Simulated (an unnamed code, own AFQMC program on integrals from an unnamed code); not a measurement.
**Breaking Al3–Cl5 in C₂H₈AlCl₂N, singlet**

```xyz
14

C    -1.3384    0.0664   -1.2544
N    -0.1232    0.8129   -0.8990
Al    0.5992    0.5247    0.9811
C     1.0013   -1.3743    1.1636
Cl    2.2501    1.8877    0.8254
Cl   -1.0825    1.3082    2.0652
H    -2.1168    0.3003   -0.5161
H    -1.6997    0.3162   -2.2628
H    -1.1278   -1.0101   -1.2036
H    -0.2911    1.8205   -0.9623
H     0.6328    0.6241   -1.5617
H     0.0995   -2.0076    1.1225
H     1.4790   -1.5672    2.1388
H     1.7048   -1.7312    0.3922
```

Products: C₂H₈AlClN (doublet; CH3–NH2–Al(–Cl)–CH3) and Cl (doublet), each relaxed with PBE0/def2-SVP like the molecule; electronic energies without zero-point terms. Determinants: RHF, UHF and UHF in that order.

Basis def2-SVP. Only valence electrons are correlated. The unnamed code and our own AFQMC program on the same integrals; the CISD trial comes from CCSD amplitudes, and released means the phaseless constraint is let go. Error bars are statistical, one sigma. The errors of all members are added in quadrature.

No full CI on the walks' own integrals is used here. The released AFQMC energy serves as the reference, which it does only where one determinant dominates, the energy is flat over the last release times and near the phaseless one (40 meV or 2 meV an electron, half that with transition metals). On small molecules, where full CI could be run and the noise was under 10 meV, such values lay within 10 meV of it in 19 cases of 20, a flattering rate, since the rule was set on those same cases; what remains of the bias isn't in the error bar. Each member takes its own surest rung, up to full CI.

The best estimate is CCSD(T) at the basis-set limit (CBS: def2-TZVPP and def2-QZVPP, with their diffuse functions for anions and beside diffuse sets, MP2 extrapolated, CCSD(T) minus MP2 from TZVPP) plus the step from CCSD(T) to AFQMC with the constraint released in def2-SVP. Rows without CBS are in def2-SVP, the functionals in def2-TZVP; B2PLYP and the wave-function rows carry a basis error of their own. Core correlation and relativity beyond core potentials are missing, and ± holds the sampling alone.

Cautions: C₂H₈AlCl₂N (singlet): the released value is read at 0.63 1/Eh with a noise of 18 meV, more than in the cases checked, later times being too noisy (meV from the phaseless value at times in 1/Eh: 2 ± 18 at 0.21, -12 ± 23 at 0.42, 5 ± 18 at 0.63, -11 ± 23 at 0.90); C₂H₈AlClN (doublet): the released value is read at 0.90 1/Eh with a noise of 21 meV, more than in the cases checked (meV from the phaseless value at times in 1/Eh: -5 ± 15 at 0.21, -4 ± 12 at 0.42, -2 ± 17 at 0.63, -17 ± 21 at 0.90).

```tsv
level	bond energy (eV)
B2PLYP	5.458
PBE0	5.414
CCSD	5.283
```

**Question.** From these cheaper values, estimate the bond energy at the level of the best estimate.

**Answer.** 5.640 ± 0.028 eV (best estimate, highest rung released AFQMC).

```
         level  bond energy (eV)  error against the best estimate (eV)
            HF             4.552                        -1.088 ± 0.028
           MP2             5.473                        -0.167 ± 0.028
       CCSD(T)             5.324                        -0.316 ± 0.028
 ph-AFQMC/CISD     5.328 ± 0.015                        -0.312 ± 0.032
released AFQMC     5.302 ± 0.028                                -0.337
        HF/CBS             4.466                        -1.174 ± 0.028
       MP2/CBS             5.859                         0.219 ± 0.028
   CCSD(T)/CBS             5.661                         0.021 ± 0.028
           PBE             5.381                        -0.259 ± 0.028
        r2SCAN             5.501                        -0.139 ± 0.028
         B3LYP             5.320                        -0.320 ± 0.028
       wB97M-V             5.756                         0.116 ± 0.028
```

Correlation beyond CCSD(T) changes it by less than twice the noise. Going to the basis-set limit adds 0.336 eV at CCSD(T). The perturbative (T) step is worth +0.041 eV. The functionals spread over 0.436 eV; wB97M-V and r2SCAN come nearest and B3LYP is 0.320 eV too low.

Best estimates are given only where the step beyond CCSD(T) is under 0.3 eV and no member's determinant is very poor (T1 over 0.05, or 0.07 for open shells, ⟨S²⟩ too high by 0.3, two states mixed), so the hardest cases are missing from such tables.

The functionals ran in a triple-zeta set and keep a basis error of their own, a few kJ/mol for each bond in atomization energies and more for double hybrids, so close places among them and the extrapolated levels can swap.

Each member of a difference takes its own highest rung, so a best estimate needn't equal the limit plus the step of one row. Released energies are given only where the last usable release times agree within the noise; a slower fall can still hide under it.

Timing (inputs of 13 to 14 atoms), wall time on AMD EPYC 7R13 (Zen 3): PBE/def2-SVP in the unnamed code (2 runs), 6 to 8 s each on one thread; PBE0/def2-SVP in the unnamed code (2 runs), 8 to 11 s each on one thread; B3LYP/def2-SVP in the unnamed code (2 runs), 8 to 12 s each on one thread; B2PLYP/def2-SVP in the unnamed code (2 runs), 9.5 to 12 s each on one thread; wB97M-V/def2-SVP in the unnamed code (2 runs), 28 to 38 s each on one thread. The times give a sense of scale, and aren't a controlled comparison. The hosts were shared with other jobs. The unnamed code was a development build.
